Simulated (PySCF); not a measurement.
# AlCl (aluminium monochloride) at TPSS/aug-cc-pVTZ

What is the vertical singlet–triplet gap of AlCl (aluminium monochloride) at TPSS/aug-cc-pVTZ? The job is set up through a Python script.

The calculation is run with PySCF 2.14.0.

1 further run of the same task is left out (set aside as unsound or not needed). Runs told in other sessions of the task aren't counted.

## Step 1: The structure to begin with

AlCl has 2 atoms, charge 0, and is taken as a singlet. SMILES: `[Al][Cl]`. The bond length is the measured one.

Bond lengths: Al1–Cl2 2.130 Å.

## Step 2: The energy at TPSS/aug-cc-pVTZ

calc.py

```python
from pyscf import gto, dft

molecule = gto.M(
    atom='Al 0.000000 0.000000 0.000000; Cl 0.000000 0.000000 2.130113',
    max_memory=1860,
    charge=0,
    basis='aug-cc-pvtz',
    verbose=3,
)

calc0 = dft.RKS(molecule)
calc0.xc = 'tpss'
calc0.grids.level = 5
calc0.conv_tol = 1e-10
calc0.kernel()
if not calc0.converged:
    calc0 = calc0.newton().run(calc0.mo_coeff, calc0.mo_occ)

etot = calc0.e_tot
print(f'total energy: {etot:.8f} hartree')
```

On the command line:

```
$ OMP_NUM_THREADS=1 python calc.py
```

The log of the run:

```text
converged SCF energy = -702.748452361432
total energy: -702.74845236 hartree
```

Run time: 13 s. Hardware: 1 thread of Arm Neoverse V2, shared host; peak memory 0.53 GiB.

## Step 3: The triplet

calc.py

```python
from pyscf import gto, dft

system = gto.M(
    atom='''
Al     0.000000     0.000000     0.000000
Cl     0.000000     0.000000     4.025330
''',
    max_memory=1860,
    spin=2,
    verbose=3,
    unit='bohr',
    basis='aug-cc-pvtz',
)

ks = dft.UKS(system)
ks.xc = 'tpss'
ks.conv_tol = 1e-10
ks.grids.level = 5
ks.kernel()
if not ks.converged:
    ks = ks.newton().run(ks.mo_coeff, ks.mo_occ)

energy = ks.e_tot
print('E(%s) = %.9f' % ('TPSS', energy))
```

On the command line:

```
$ OMP_NUM_THREADS=1 python calc.py
```

The log of the run:

```text
WARN: HOMO -0.0809883025916215 >= LUMO -0.224072649991164

WARN: HOMO -0.145980515964894 >= LUMO -0.224773352562121

WARN: HOMO -0.126592059280607 >= LUMO -0.224186986794447

WARN: HOMO -0.128634830179917 >= LUMO -0.220989541350747

WARN: HOMO -0.127537689039004 >= LUMO -0.215425423487402

WARN: HOMO -0.127812532603452 >= LUMO -0.215644865392627

WARN: HOMO -0.127518225905016 >= LUMO -0.21574966381825

WARN: HOMO -0.127663696117292 >= LUMO -0.215893762307241

WARN: HOMO -0.127647083382137 >= LUMO -0.21579994557736

WARN: HOMO -0.127649572971724 >= LUMO -0.215809521141327

WARN: HOMO -0.127649716789315 >= LUMO -0.215808306245852

WARN: HOMO -0.127649535057586 >= LUMO -0.215808117186914

converged SCF energy = -702.647688795929  <S^2> = 2.0017133  2S+1 = 3.001142
E(TPSS) = -702.647688796
```

It took 29 s on 1 thread of Arm Neoverse V2, shared host; peak memory 0.54 GiB.

## Step 4: Results

Level: TPSS/aug-cc-pVTZ.

```
                                        quantity          value
                           singlet: total energy  -702.74845 Eh
                          singlet: dipole moment         1.32 D
                            singlet: HOMO energy       -6.14 eV
                            singlet: LUMO energy       -2.33 eV
                          singlet: HOMO–LUMO gap        3.81 eV
                           triplet: total energy  -702.64769 Eh
                          triplet: dipole moment         1.52 D
     triplet: HOMO energy (highest over α and β)       -3.47 eV
                                   triplet: ⟨S²⟩          2.002
vertical energy of the triplet above the singlet       2.742 eV
```

In words: At this shape the triplet lies 2.74 eV (265 kJ/mol) above the singlet.
